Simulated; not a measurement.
Input file:

```yaml
crystal:
  periodic: [false, false, false]
  atoms:
    - {symbol: F, position_ang: [0.000000, -0.613878, 1.472476]}
    - {symbol: Ga, position_ang: [0.000000, 0.320760, -0.018355]}
    - {symbol: O, position_ang: [0.000000, -0.660347, -1.521903]}
    - {symbol: H, position_ang: [0.000000, -0.135382, -2.326935]}
basis:
  gaussian: {orbitals: STO-3G}
correlation: {active_space: {window: {electrons: 3, orbitals: 3}}}
magnetization: {spin_polarized: true, initial_magnetization: 1}
```

```sh
$ dft run in.yaml --threads 1 --pin off --events-out ev --progress --plain --max-ram 2393MiB
```

(1) How does this run end?

## Answers

(1) Refused. The input was made wrong on purpose (active space on unrestricted orbitals), so the run isn't a sound calculation of what was asked.
```
Error: invalid value for `correlation.active_space`: it starts from restricted Hartree–Fock orbitals; set hamiltonian.xc: hf without magnetization.spin_polarized
```

Time and hardware: the calculation behind this (4 atoms in its input) lasted 0.03 s of wall time on one thread of Arm Neoverse V2. The host was shared with other jobs. The program was a development build.
